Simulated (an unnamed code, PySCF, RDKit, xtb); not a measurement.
**Solving [H2PO2]+, step by step**

Given the formula [H2PO2]+ (charge +1) and nothing else, which arrangement of the atoms is the most stable in the gas at 400 K, and what are its properties?

Plan: many cheap relaxations first (GFN2-xTB), then density-functional screening, relaxation at B3LYP-D4/def2-TZVP, vibrations and a final energy. The numbers are computed, not measured.

7 further runs of the same task are left out: 7 set aside as unsound or not needed.

### 1 Drawing up candidates

A program enumerates the bonding patterns with one Lewis structure each (two rings at most, one unusual centre or charged pair), with their diastereomers. O–O, O–halogen and N–halogen bonds and N–N–N chains are not drawn. That gives 4 candidates.

```
label      SMILES     spin
 c310  O=[P@@H+]O  singlet
 c333   O=[P@H+]O  singlet
 c635   O=P[OH2+]  singlet
 c717    OP=[OH+]  singlet
```

Candidates are built by distance geometry, with a force field where one applies, in up to four conformers (letters a to d). 12 starts with atoms placed at random are added, to find patterns that the rules miss.

### 2 Cheap relaxation of all starts

All 16 starts are relaxed the same way. One of them, c699 (atoms placed at random), in full:

Contents of start.xyz:

```xyz
5
c699
O      1.433500    -0.601530     0.408950
O     -0.079840     0.317100     1.039880
P      0.420950     0.108440    -0.974660
H     -0.872330    -0.130280    -1.352780
H     -0.052730    -0.755170     1.279380
```

Launch:

```console
$ xtb start.xyz --gfn 2 --opt --chrg 1
```

The log of the run, cut to the lines that bear on the results:

```text
* xtb version 6.7.1
[...]
          :  # basis functions                  20          :
[...]
          :  # electrons                        18          :
[...]
          :  Hamiltonian                  GFN2-xTB          :
[...]
          :  net charge                          1          :
          :  unpaired electrons                  0          :
[...]
   *** convergence criteria satisfied after 17 iterations ***
[...]
   *** GEOMETRY OPTIMIZATION CONVERGED AFTER 13 ITERATIONS ***
[...]
   *** convergence criteria satisfied after 3 iterations ***
[...]
         ::                     SUMMARY                     ::
         :::::::::::::::::::::::::::::::::::::::::::::::::::::
         :: total energy             -11.090973256159 Eh    ::
         :: gradient norm              0.000265949280 Eh/a0 ::
         :: HOMO-LUMO gap              3.634923770494 eV    ::
         ::.................................................::
         :: SCC energy               -11.118994279413 Eh    ::
         :: -> isotropic ES            0.138646728755 Eh    ::
         :: -> anisotropic ES          0.001325964428 Eh    ::
         :: -> anisotropic XC         -0.005337114728 Eh    ::
         :: -> dispersion             -0.001475089656 Eh    ::
         :: repulsion energy           0.028021023254 Eh    ::
         :: add. restraining           0.000000000000 Eh    ::
         :: total charge               1.000000000000 e     ::
         :::::::::::::::::::::::::::::::::::::::::::::::::::::
[...]
         9        2.0000           -0.6668206             -18.1451 (HOMO)
        10                         -0.5332396             -14.5102 (LUMO)
[...]
     #   Z          covCN         q      C6AA      α(0)
     1   8 O        1.736    -0.136    16.351     5.460
     2   8 O        2.530    -0.102    15.835     5.374
     3  15 P        2.583     0.656   136.738    21.192
     4   1 H        0.975     0.155     1.357     1.820
     5   1 H        0.801     0.427     0.438     1.040
[...]
     #   Z sym  total        # sym  WBO       # sym  WBO       # sym  WBO
 ---------------------------------------------------------------------------
     1   8 O    2.062 --     3 P    1.095     2 O    0.946
     2   8 O    2.465 --     1 O    0.946     5 H    0.794     3 P    0.719
     3  15 P    2.786 --     1 O    1.095     4 H    0.954     2 O    0.719
     4   1 H    0.976 --     3 P    0.954
     5   1 H    0.818 --     2 O    0.794
 ---------------------------------------------------------------------------
[...]
molecular dipole:
                 x           y           z       tot (Debye)
 q only:       -0.316       0.110      -0.502
   full:       -0.562      -0.241      -0.448       1.927
molecular quadrupole (traceless):
[...]
          | TOTAL ENERGY              -11.090973256159 Eh   |
          | GRADIENT NORM               0.000265949280 Eh/α |
          | HOMO-LUMO GAP               3.634923770494 eV   |
           -------------------------------------------------
[...]
```

### 3 The minima found

16 of the 16 relaxations converged; 9 ended on a minimum already found. 7 distinct structures remain:

```
label             start     SMILES after     spin  energy (kcal/mol)
c717a             drawn         OP=[OH+]  singlet                0.0
 c238  random and drawn        O=P[OH2+]  singlet               19.4
c333a  drawn and random         O=[PH+]O  singlet               28.2
 c313            random       [O+]#[PH]O  singlet               30.1
 c170            random  [O]1[OH][PH]1 ‡  singlet              108.8
 c699            random  [O]1[OH][PH]1 ‡  singlet              111.5
 c266            random    [O][O][PH2] ‡  singlet              157.2
```

‡ marks the bonded skeleton alone, with all bonds drawn single: no Lewis structure was assigned that passes a check against the bond lengths.

### 4 Single points on the low minima

A choice of the minima (the low ones first, few conformers of a pattern, up to a cap) and the lowest that fell apart get a single point at r2SCAN-D4/def2-SVP on the tight-binding geometry, and one at HF/STO-3G for comparison. The lowest singlets are also tried as triplets at the same geometry (label ending in t). The first, c717a:

Contents of input.yaml:

```yaml
crystal:
  periodic: [false, false, false]
  atoms:
    - {symbol: O, position_ang: [-0.969235, 0.736953, 0.476281]}
    - {symbol: O, position_ang: [0.223731, -0.377487, 2.230559]}
    - {symbol: P, position_ang: [-0.034706, -0.478879, 0.738776]}
    - {symbol: H, position_ang: [-1.341155, 0.993032, -0.374785]}
    - {symbol: H, position_ang: [-0.090342, 0.261328, 2.888685]}
basis:
  gaussian:
    orbitals: def2-SVP
total_charge: 1
hamiltonian:
  xc: {name: r2SCAN}
  dispersion: d4
scf:
  lower_state_search: "off"
output: {orbitals: {seedname: orbitals}}
```

Launch:

```console
$ dft run input.yaml --threads 2 --pin off --max-ram 4350MiB --events-out events.jsonl --progress --plain --runs-dir runs
```

The log of the run, cut to the lines that bear on the results:

```text
Warning: RAYON_NUM_THREADS=2 ignored (pool sized by the plan → 2); use --threads N
Functional definition: r2SCAN
  name "r2SCAN"
[...]
609 factors; their error is unknown
[...]
mean field -13398.98848401 eV, -492.4037446267 hartree, gradient 3.3e-6 eV, S^2 0.000000; 0 other end points of the search recorded, 0 dependent functions left out
reference -13398.98849054 eV, -492.4037448668 hartree; 16, 16 occupied and 40, 40 virtual orbitals, 609 factors
Total energy: -13399.00068963 eV, -492.4041931750 hartree
Checks for a lower state left out: stability, starts, cluster_reference, orbital_swaps, neighbouring_geometries, increment
```

Wall time 0.4 s (2 threads of Intel Xeon 6975P-C (Granite Rapids), shared host).

Relative energies in kcal/mol, each column from its lowest structure that stays in one piece:

```
 label      SMILES     spin  GFN2-xTB  HF/STO-3G  r2SCAN-D4/def2-SVP
 c717a    OP=[OH+]  singlet       0.0        0.0                 0.0
  c238   O=P[OH2+]  singlet      19.4       11.1                17.4
 c333a    O=[PH+]O  singlet      28.2       86.0                32.5
  c313  [O+]#[PH]O  singlet      30.1       91.0                36.5
c717at    OP=[OH+]  triplet         –          –                86.1
 c238t   O=P[OH2+]  triplet         –          –               112.2
c333at    O=[PH+]O  triplet         –          –               144.7
```

### 5 Refinement at B3LYP-D4/def2-TZVP

3 candidates are relaxed at B3LYP-D4/def2-TZVP (chosen among the lowest in one piece). The first, c717a:

input.yaml: that of step 4 with these lines changed.

```diff
@@ -1 +1,4 @@
+basis:
+  gaussian:
+    orbitals: def2-TZVP
 crystal:
@@ -8,8 +11,5 @@
     - {symbol: H, position_ang: [-0.090342, 0.261328, 2.888685]}
-basis:
-  gaussian:
-    orbitals: def2-SVP
 total_charge: 1
 hamiltonian:
-  xc: {name: r2SCAN}
+  xc: {name: B3LYP}
   dispersion: d4
@@ -17,2 +17,3 @@
   lower_state_search: "off"
-output: {orbitals: {seedname: orbitals}}
+relax:
+  f_tol: 0.003
```

Launch:

```console
$ dft run input.yaml --threads 2 --pin off --max-ram 4350MiB --events-out events.jsonl --progress --plain --runs-dir runs
```

The log of the run, cut to the lines that bear on the results:

```text
Warning: RAYON_NUM_THREADS=2 ignored (pool sized by the plan → 2); use --threads N
[...]
Functional definition: B3LYP
  name "B3LYP"
[...]
672 factors; their error is unknown
[...]
mean field -13411.03753102 eV, -492.8465389372 hartree, gradient 4.2e-6 eV, S^2 0.000000; 0 other end points of the search recorded, 0 dependent functions left out
[...]
reference -13411.03771526 eV, -492.8465457079 hartree; 16, 16 occupied and 95, 95 virtual orbitals, 672 factors
relax step   1: F+E_penalty+E_count = -13411.12831204 eV  Δ(F+E_penalty+E_count) = +0.000e0 eV  max|allowed force component| = 8.017e-1 eV/Å  Δτ_max = 0.0000 Å  (16 SCF iters, accepted)
[...]
relax step   6: F+E_penalty+E_count = -13411.15690346 eV  Δ(F+E_penalty+E_count) = -7.189e-4 eV  max|allowed force component| = 6.894e-2 eV/Å  Δτ_max = 0.0069 Å  (22 SCF iters, accepted)
[...]
relax step   7: F+E_penalty+E_count = -13411.15702735 eV  Δ(F+E_penalty+E_count) = -1.239e-4 eV  max|allowed force component| = 1.352e-3 eV/Å  Δτ_max = 0.0031 Å  (23 SCF iters, accepted)
Total energy: -13411.15721283 eV, -492.8509371627 hartree
Atom 0 at    -0.983410     0.764637     0.497504 Å, force    -0.001352     0.001039     0.000651 eV/Å
Atom 1 at     0.244285    -0.401631     2.244991 Å, force    -0.000068    -0.000789     0.000860 eV/Å
Atom 2 at    -0.048208    -0.461365     0.734610 Å, force     0.000536    -0.000369    -0.001335 eV/Å
Atom 3 at    -1.328160     0.968544    -0.392196 Å, force     0.000626    -0.000511    -0.000337 eV/Å
Atom 4 at    -0.096214     0.264763     2.874608 Å, force     0.000259     0.000629     0.000160 eV/Å
Dipole moment:    -0.182762     0.175616    -0.251902 e Å
Checks for a lower state left out: stability, starts, cluster_reference, orbital_swaps, neighbouring_geometries, increment
```

Wall time 3.9 s (2 threads of Intel Xeon 6975P-C (Granite Rapids), shared host).

Energy change by step (eV): 0.0000, -0.0135, -0.0234, -0.0275, -0.0279, -0.0286, -0.0287.

After the run. Bond lengths: O1–P3 1.560 Å, O2–P3 1.540 Å, O1–H4 0.976 Å, O2–H5 0.978 Å. Angles: O1–P3–O2 103.4°, P3–O1–H4 121.0°, P3–O2–H5 126.3°.

### 6 After refinement

```
label     spin  r2SCAN-D4/def2-SVP (kcal/mol)  B3LYP-D4/def2-TZVP, relaxed (kcal/mol)   time
c717a  singlet                            0.0                                     0.0  3.9 s
 c238  singlet                           17.4                                    18.9  4.5 s
c333a  singlet                           32.5                                    29.3  3.9 s
```

c717a: Bond lengths: O1–P3 1.560 Å, O2–P3 1.540 Å, O1–H4 0.976 Å, O2–H5 0.978 Å. Angles: O1–P3–O2 103.4°, P3–O1–H4 121.0°, P3–O2–H5 126.3°.

c238: Bond lengths: O1–P3 1.438 Å, O2–P3 1.972 Å, O2–H4 0.976 Å, O2–H5 0.974 Å. Angles: O1–P3–O2 100.8°, P3–O2–H4 120.5°, P3–O2–H5 127.8°, H4–O2–H5 111.8°.

c333a: Bond lengths: O1–P3 1.435 Å, O2–P3 1.525 Å, P3–H4 1.401 Å, O2–H5 0.980 Å. Angles: O1–P3–O2 130.0°, O1–P3–H4 124.9°, O2–P3–H4 105.1°, P3–O2–H5 123.8°.

### 7 Vibrations and thermal terms

The lowest few in one piece go on as finalists. Harmonic vibrations at B3LYP-D4/def2-TZVP test each finalist and give the zero-point energy and the thermal terms. The first, c717a:

Contents of input.yaml:

```yaml
crystal:
  periodic: [false, false, false]
  atoms:
    - symbol: O
      position_ang: [-0.983410, 0.764637, 0.497504]
    - symbol: O
      position_ang: [0.244285, -0.401631, 2.244991]
    - symbol: P
      position_ang: [-0.048208, -0.461365, 0.734610]
    - symbol: H
      position_ang: [-1.328160, 0.968544, -0.392196]
    - symbol: H
      position_ang: [-0.096214, 0.264763, 2.874608]
basis:
  gaussian:
    orbitals: def2-TZVP
total_charge: 1
hamiltonian:
  xc: {name: B3LYP}
  dispersion: d4
scf:
  lower_state_search: "off"
phonons: {}
```

Launch:

```console
$ dft run input.yaml --threads 2 --pin off --max-ram 4350MiB --events-out events.jsonl --progress --plain --runs-dir runs
```

The log of the run, cut to the lines that bear on the results:

```text
Warning: RAYON_NUM_THREADS=2 ignored (pool sized by the plan → 2); use --threads N
Functional definition: B3LYP
  name "B3LYP"
[...]
672 factors; their error is unknown
[...]
mean field -13411.06646932 eV, -492.8476024001 hartree, gradient 3.0e-6 eV, S^2 0.000000; 0 other end points of the search recorded, 0 dependent functions left out
[...]
reference -13411.06665483 eV, -492.8476092177 hartree; 16, 16 occupied and 95, 95 virtual orbitals, 672 factors
[...]
672 factors; their error is unknown
mean field -13411.06639327 eV, -492.8475996052 hartree, gradient 1.3e-6 eV, S^2 0.000000; 0 other end points of the search recorded, 0 dependent functions left out
[...]
reference -13411.06657876 eV, -492.8476064220 hartree; 16, 16 occupied and 95, 95 virtual orbitals, 672 factors
[...]
672 factors; their error is unknown
[...]
reference -13411.06658309 eV, -492.8476065812 hartree; 16, 16 occupied and 95, 95 virtual orbitals, 672 factors
Total energy: -13411.15721303 eV, -492.8509371698 hartree
Atom 0 at    -0.983410     0.764637     0.497504 Å, force    -0.001389     0.001077     0.000608 eV/Å
Atom 1 at     0.244285    -0.401631     2.244991 Å, force    -0.000074    -0.000790     0.000839 eV/Å
Atom 2 at    -0.048208    -0.461365     0.734610 Å, force     0.000564    -0.000394    -0.001296 eV/Å
Atom 3 at    -1.328160     0.968544    -0.392196 Å, force     0.000639    -0.000518    -0.000302 eV/Å
Atom 4 at    -0.096214     0.264763     2.874608 Å, force     0.000260     0.000625     0.000150 eV/Å
Dipole moment:    -0.182763     0.175617    -0.251904 e Å
Vibrations: 391.95 551.76 595.78 809.32 850.15 1004.05 1085.56 3639.50 3681.08 cm⁻¹, zero-point energy 0.781668 eV
Checks for a lower state left out: stability, starts, cluster_reference, orbital_swaps, neighbouring_geometries, increment
```

Wall time 16 s (2 threads of Intel Xeon 6975P-C (Granite Rapids), shared host).

### 8 Zero-point energy and free-energy terms

At 400 K and 1 atm, ideal gas, rigid rotor and harmonic oscillator:

```
label     SMILES     spin  point group  lowest mode (cm⁻¹)  zero-point (kcal/mol)  G − E (kcal/mol)
c717a   OP=[OH+]  singlet           Cs                 392                   18.0              -4.7
 c238  O=P[OH2+]  singlet           Cs                 239                   17.4              -6.4
c333a   O=[PH+]O  singlet           Cs                 390                   17.1              -5.4
```

### 9 Last filter: a higher level

Each finalist gets a single point at CCSD(T)/def2-TZVPP.

c717a, CCSD(T)/def2-TZVPP:

input.yaml: that of step 7 with these lines changed.

```diff
@@ -15,9 +15,6 @@
   gaussian:
-    orbitals: def2-TZVP
+    orbitals: def2-TZVPP
 total_charge: 1
-hamiltonian:
-  xc: {name: B3LYP}
-  dispersion: d4
-scf:
-  lower_state_search: "off"
-phonons: {}
+correlation:
+  method: ccsd_t
+  frozen_orbitals: {P: 5, H: 0, O: 1}
```

Launch:

```console
$ dft run input.yaml --threads 2 --pin off --max-ram 4350MiB --events-out events.jsonl --progress --plain --runs-dir runs
```

The log of the run, cut to the lines that bear on the results:

```text
Warning: RAYON_NUM_THREADS=2 ignored (pool sized by the plan → 2); use --threads N
Functional definition: HF
  name "HF"
[...]
819 factors; integrals over basis functions are off by at most 1.0e-3 eV
[...]
mean field -13373.96690441 eV, -491.4842185367 hartree, gradient 6.9e-6 eV, S^2 0.000000; 0 other end points of the search recorded, 0 dependent functions left out
7 core orbitals not correlated: weight in the atoms' cores, before any rotation towards them, 1.000 or more for the frozen orbitals, at most 0.000 for the correlated occupied ones
reference -13373.96690441 eV, -491.4842185367 hartree; 9, 9 occupied and 116, 116 virtual orbitals, 819 factors
second order -16.33150825 eV of doubles, -0.00000000 eV of singles
cycle   1  -16.15882153 eV  change    1.7e-1 eV  update   1.0e-1
[...]
cycle  10  -16.68373706 eV  change    6.1e-6 eV  update   7.5e-6
perturbative correction -0.67171435 eV, -0.0246850471 hartree
Total energy: -13391.32235582 eV, -492.1220196119 hartree
```

Run time: 3.9 s. Hardware: 2 threads of Intel Xeon 6975P-C (Granite Rapids), shared host; peak memory 0.76 GiB.

### 10 c238 at CCSD(T)/def2-TZVPP

Contents of input.yaml:

```yaml
crystal:
  periodic: [false, false, false]
  atoms:
    - {symbol: O, position_ang: [1.440820, 0.516486, -0.521528]}
    - {symbol: O, position_ang: [-0.940444, -0.205152, 0.387736]}
    - {symbol: P, position_ang: [0.448208, 1.189961, 0.272159]}
    - {symbol: H, position_ang: [-0.811005, -1.069644, -0.046300]}
    - {symbol: H, position_ang: [-1.798398, -0.156262, 0.846862]}
basis:
  gaussian:
    orbitals: def2-TZVPP
total_charge: 1
correlation:
  method: ccsd_t
  frozen_orbitals: {P: 5, H: 0, O: 1}
```

Launch:

```console
$ dft run input.yaml --threads 2 --pin off --max-ram 4350MiB --events-out events.jsonl --progress --plain --runs-dir runs
```

The log of the run, cut to the lines that bear on the results:

```text
Warning: RAYON_NUM_THREADS=2 ignored (pool sized by the plan → 2); use --threads N
Functional definition: HF
  name "HF"
[...]
821 factors; integrals over basis functions are off by at most 7.3e-4 eV
[...]
mean field -13372.81569536 eV, -491.4419123843 hartree, gradient 1.4e-6 eV, S^2 0.000000; 0 other end points of the search recorded, 0 dependent functions left out
7 core orbitals not correlated: weight in the atoms' cores, before any rotation towards them, 1.000 or more for the frozen orbitals, at most 0.000 for the correlated occupied ones
reference -13372.81569536 eV, -491.4419123843 hartree; 9, 9 occupied and 116, 116 virtual orbitals, 821 factors
second order -16.76906592 eV of doubles, -0.00000000 eV of singles
cycle   1  -16.32543228 eV  change    4.4e-1 eV  update   1.2e-1
[...]
cycle  10  -16.96090453 eV  change    1.4e-5 eV  update   1.7e-5
perturbative correction -0.74565915 eV, -0.0274024682 hartree
Total energy: -13390.52225903 eV, -492.0926165973 hartree
```

Run time: 3.9 s. Hardware: 2 threads of Intel Xeon 6975P-C (Granite Rapids), shared host; peak memory 0.74 GiB.

### 11 Free energies and the winner

Energies in kcal/mol from c717a; G adds the thermal terms to the CCSD(T)/def2-TZVPP energy. The columns left of the relaxed level are at the tight-binding geometries.

```
label     SMILES     spin  GFN2-xTB  HF/STO-3G  r2SCAN-D4/def2-SVP  B3LYP-D4/def2-TZVP  HF/def2-TZVPP  MP2/def2-TZVPP  CCSD(T)/def2-TZVPP     G  share at equilibrium     T1
c717a   OP=[OH+]  singlet       0.0        0.0                 0.0                 0.0            0.0             0.0                 0.0   0.0               100.0 %  0.017
 c238  O=P[OH2+]  singlet      19.4       11.1                17.4                18.9           26.5            16.5                18.5  16.7               < 0.1 %  0.019
c333a   O=[PH+]O  singlet      28.2       86.0                32.5                29.3           33.2            24.9                28.6  27.9               < 0.1 %  0.019
```

Lowest found: c717a, `OP=[OH+]`, a singlet of point group Cs. Bond lengths: O1–P3 1.560 Å, O2–P3 1.540 Å, O1–H4 0.976 Å, O2–H5 0.978 Å. Angles: O1–P3–O2 103.4°, P3–O1–H4 121.0°, P3–O2–H5 126.3°.

```xyz
5

O    -0.9834    0.7646    0.4975
O     0.2443   -0.4016    2.2450
P    -0.0482   -0.4614    0.7346
H    -1.3282    0.9685   -0.3922
H    -0.0962    0.2648    2.8746
```

### 12 Density, orbitals and dipole (PBE0/def2-TZVPD)

Contents of input.yaml:

```yaml
crystal:
  periodic: [false, false, false]
  atoms:
    - {symbol: O, position_ang: [-0.983410, 0.764637, 0.497504]}
    - {symbol: O, position_ang: [0.244285, -0.401631, 2.244991]}
    - {symbol: P, position_ang: [-0.048208, -0.461365, 0.734610]}
    - {symbol: H, position_ang: [-1.328160, 0.968544, -0.392196]}
    - {symbol: H, position_ang: [-0.096214, 0.264763, 2.874608]}
basis:
  gaussian:
    orbitals: def2-TZVPD
hamiltonian:
  xc: {name: PBE0}
output:
  forces: true
  orbitals: {seedname: orbitals}
magnetization:
  spin_polarized: false
  initial_magnetization: 0
total_charge: 1
```

Launch:

```console
$ dft run input.yaml --threads 2 --pin off --max-ram 4350MiB --events-out events.jsonl --progress --plain --runs-dir runs
```

The log of the run, cut to the lines that bear on the results:

```text
Warning: RAYON_NUM_THREADS=2 ignored (pool sized by the plan → 2); use --threads N
Functional definition: PBE0
  name "PBE0"
[...]
762 factors; their error is unknown
[...]
mean field -13402.69931446 eV, -492.5401151306 hartree, gradient 5.0e-5 eV, S^2 0.000000; 0 other end points of the search recorded, 0 dependent functions left out
[...]
reference -13402.69934633 eV, -492.5401163017 hartree; 16, 16 occupied and 125, 125 virtual orbitals, 762 factors
Total energy: -13402.69934633 eV, -492.5401163017 hartree
Atom 0 at    -0.983410     0.764637     0.497504 Å, force     0.127911    -0.171524     0.023415 eV/Å
Atom 1 at     0.244285    -0.401631     2.244991 Å, force    -0.079182     0.051006    -0.187305 eV/Å
Atom 2 at    -0.048208    -0.461365     0.734610 Å, force    -0.140635     0.254557     0.189447 eV/Å
Atom 3 at    -1.328160     0.968544    -0.392196 Å, force     0.068196    -0.069043     0.081636 eV/Å
Atom 4 at    -0.096214     0.264763     2.874608 Å, force     0.023710    -0.064995    -0.107193 eV/Å
Dipole moment:    -0.179877     0.177436    -0.233088 e Å
```

Wall time 0.94 s (2 threads of Intel Xeon 6975P-C (Granite Rapids), shared host).

(Part 1 of 2 ends here.)
